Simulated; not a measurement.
The input, for the program:

```yaml
crystal:
  periodic: [false, false, false]
  atoms:
    - {symbol: Ga, position_ang: [0.013171, -0.156916, 2.265045]}
    - {symbol: C, position_ang: [0.060679, 0.048567, 0.264235]}
    - {symbol: O, position_ang: [0.011989, -0.323145, -0.954632]}
    - {symbol: H, position_ang: [-0.085839, 0.431494, -1.574647]}
basis:
  gaussian: {orbitals: 6-31G}
magnetization: {spin_polarized: false, initial_magnetization: 2}
correlation: {active_space: {window: {electrons: 2, orbitals: 10}, states: [{multiplicity: 3, weights: [0.5, 1, 1]}], root: 2}}
output: {forces: true}
```

```sh
$ dft run in.yaml --threads 1 --pin off --events-out ev --progress --plain --max-ram 2393MiB
```

Output:

```
853 factors; integrals over basis functions are off by at most 1.5e-7 eV
mean field evaluation 1: about -55403.1283 eV, gradient 1.8e1 eV
mean field evaluation 2: about -55403.1895 eV, gradient 1.9e1 eV
mean field evaluation 4: about -55404.4698 eV, gradient 3.8e0 eV
mean field evaluation 8: about -55404.5619 eV, gradient 4.5e-1 eV
mean field evaluation 16: about -55404.5664 eV, gradient 2.8e-6 eV
mean field -55404.56637080 eV, -2036.0802595628 hartree, gradient 2.8e-6 eV, S^2 2.000000; 2 other end points of the search recorded, 0 dependent functions left out
reference -55404.56637080 eV, -2036.0802595628 hartree; 24, 22 occupied and 25, 27 virtual orbitals, 853 factors
state -55404.43414417 eV, -2036.0754003238 hartree
state -55401.98447134 eV, -2035.9853765080 hartree
state -55401.50262681 eV, -2035.9676690480 hartree
the calculation of the forces begins
Total energy: -55401.50262681 eV, -2035.9676690480 hartree
Atom 0 at     0.013171    -0.156916     2.265045 Å, force    -0.181020    -0.586103     4.358620 eV/Å
Atom 1 at     0.060679     0.048567     0.264235 Å, force     0.385971     0.552271    -3.067745 eV/Å
Atom 2 at     0.011989    -0.323145    -0.954632 Å, force    -0.242876     1.217565    -1.205804 eV/Å
Atom 3 at    -0.085839     0.431494    -1.574647 Å, force     0.037926    -1.183733    -0.085071 eV/Å
Dipole moment:    -0.000356     0.500564    -1.323934 e Å
```

Before any correction even the lowest state lies above the reference determinant, by 0.13 eV, so the averaged orbitals or the space serve it badly.

Forces (eV/Å):
```
Ga  -0.181 -0.586  4.359
C    0.386  0.552 -3.068
O   -0.243  1.218 -1.206
H    0.038 -1.184 -0.085
```

Ran on 1 thread of Arm Neoverse V1, shared host: 15 s wall, 0.19 GiB peak host memory.
